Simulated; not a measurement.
I need a single point in a Gaussian basis of C4H5O2, SMILES O=C1[CH]COC1. Use the program, Python API. Settings: B3LYP, def2-SVP basis, multiplicity 2.

```xyz
11

O    -2.2070   -0.7551    0.1095
C    -1.0502   -0.3726    0.0390
C     0.1086   -1.2469    0.1478
C     1.2367   -0.2671   -0.1359
O     0.7567    1.0675   -0.1052
C    -0.6510    1.0260   -0.1709
H     0.1762   -1.6340    1.1874
H     2.0493   -0.3864    0.6122
H     1.6534   -0.4786   -1.1436
H    -1.0791    1.6690    0.6267
H    -0.9936    1.3782   -1.1670
```

Script `energy_c4h5o2.py`:
```python
import dft as az

params = {
    "basis_set": "def2-SVP",
    "functional": "b3lyp",
}


def main() -> None:
    geometry_ang = [
        ("O", (-2.207, -0.7551, 0.1095)),
        ("C", (-1.0502, -0.3726, 0.039)),
        ("C", (0.1086, -1.2469, 0.1478)),
        ("C", (1.2367, -0.2671, -0.1359)),
        ("O", (0.7567, 1.0675, -0.1052)),
        ("C", (-0.651, 1.026, -0.1709)),
        ("H", (0.1762, -1.634, 1.1874)),
        ("H", (2.0493, -0.3864, 0.6122)),
        ("H", (1.6534, -0.4786, -1.1436)),
        ("H", (-1.0791, 1.669, 0.6267)),
        ("H", (-0.9936, 1.3782, -1.167)),
    ]
    mol = az.Crystal.molecule()
    for symbol, xyz in geometry_ang:
        mol = mol.atom(symbol, xyz)

    model = (
        mol.calculation()
        .basis(gaussian=params["basis_set"])
        .functional(params["functional"])
        .spin("collinear", total=1)
    )
    res = model.run()
    data = res.report

    print("reference energy %16.6f eV" % data["reference_energy_ev"])
    print("total energy     %16.6f eV" % data["free_energy_ev"])
    print("occupied orbitals outside the frozen core (up, down):", data["n_occupied"], " frozen:", data["n_frozen"], " virtual:", data["n_virtual"])


if __name__ == "__main__":
    main()
```

```console
$ python energy_c4h5o2.py
reference energy     -8314.303983 eV
total energy         -8314.303983 eV
occupied orbitals outside the frozen core (up, down): [23, 22]  frozen: 0  virtual: [86, 87]
```

Total energies depend on the basis set; only differences at equal settings carry meaning. The geometry is a force-field or estimated start, not a minimum of this method, and the basis set is short of its limit. The whole script took 8.4 s on 1 thread of Arm Neoverse V1, with other jobs on the host, peak memory 0.35 GiB.
